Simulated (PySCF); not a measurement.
C4H8, SMILES CC(=C)C. Atoms are numbered in the order given.

```xyz
12

C     -1.2742     0.0000    -0.6796
C      0.0000     0.0000     0.1237
C      1.2742     0.0000    -0.6796
C      0.0000     0.0000     1.4633
H     -1.3225    -0.8840    -1.3400
H     -1.3225     0.8840    -1.3400
H     -2.1672     0.0000    -0.0379
H      1.3225    -0.8840    -1.3400
H      2.1672     0.0000    -0.0379
H      1.3225     0.8840    -1.3400
H      0.9330     0.0000     2.0344
H     -0.9330     0.0000     2.0344
```
Charge 0, spin multiplicity 1.

Coordinates come from a B3LYP-D3(BJ)/def2-SVP optimisation.

Computed with PySCF with PBE/def2-TZVP.

ESP charges are fitted to the potential on shells at 1.4 to 2.0 van der Waals radii. Atomic charges (e):

```json
[
 {"atom": "C1", "Mulliken": "-0.34", "meta-Löwdin": "-0.35", "Löwdin": "-0.27", "ESP fit": "-0.71", "IAO": "-0.43"},
 {"atom": "C2", "Mulliken": "0.06", "meta-Löwdin": "0.05", "Löwdin": "-0.26", "ESP fit": "0.63", "IAO": "0.04"},
 {"atom": "C3", "Mulliken": "-0.34", "meta-Löwdin": "-0.35", "Löwdin": "-0.27", "ESP fit": "-0.71", "IAO": "-0.43"},
 {"atom": "C4", "Mulliken": "-0.28", "meta-Löwdin": "-0.30", "Löwdin": "-0.21", "ESP fit": "-0.76", "IAO": "-0.35"},
 {"atom": "H5", "Mulliken": "0.12", "meta-Löwdin": "0.12", "Löwdin": "0.13", "ESP fit": "0.18", "IAO": "0.15"},
 {"atom": "H6", "Mulliken": "0.12", "meta-Löwdin": "0.12", "Löwdin": "0.13", "ESP fit": "0.18", "IAO": "0.15"},
 {"atom": "H7", "Mulliken": "0.12", "meta-Löwdin": "0.12", "Löwdin": "0.13", "ESP fit": "0.18", "IAO": "0.15"},
 {"atom": "H8", "Mulliken": "0.12", "meta-Löwdin": "0.12", "Löwdin": "0.13", "ESP fit": "0.18", "IAO": "0.15"},
 {"atom": "H9", "Mulliken": "0.12", "meta-Löwdin": "0.12", "Löwdin": "0.13", "ESP fit": "0.18", "IAO": "0.15"},
 {"atom": "H10", "Mulliken": "0.12", "meta-Löwdin": "0.12", "Löwdin": "0.13", "ESP fit": "0.18", "IAO": "0.15"},
 {"atom": "H11", "Mulliken": "0.10", "meta-Löwdin": "0.11", "Löwdin": "0.12", "ESP fit": "0.23", "IAO": "0.14"},
 {"atom": "H12", "Mulliken": "0.10", "meta-Löwdin": "0.11", "Löwdin": "0.12", "ESP fit": "0.23", "IAO": "0.14"}
]
```

**Question.** Give the Mayer and Wiberg (Löwdin basis) orders of the bonds. (The exact figures need the calculation; the answer reports its results.)

**Answer.** 
| bond | Mayer | Wiberg |
|---|---|---|
| C1–C2 | 1.00 | 1.24 |
| C2–C3 | 1.00 | 1.24 |
| C2–C4 | 1.92 | 2.05 |
| C1–H5 | 0.95 | 0.89 |
| C1–H6 | 0.95 | 0.89 |
| C1–H7 | 0.97 | 0.89 |
| C3–H8 | 0.95 | 0.89 |
| C3–H9 | 0.97 | 0.89 |
| C3–H10 | 0.95 | 0.89 |
| C4–H11 | 0.95 | 0.89 |
| C4–H12 | 0.95 | 0.89 |
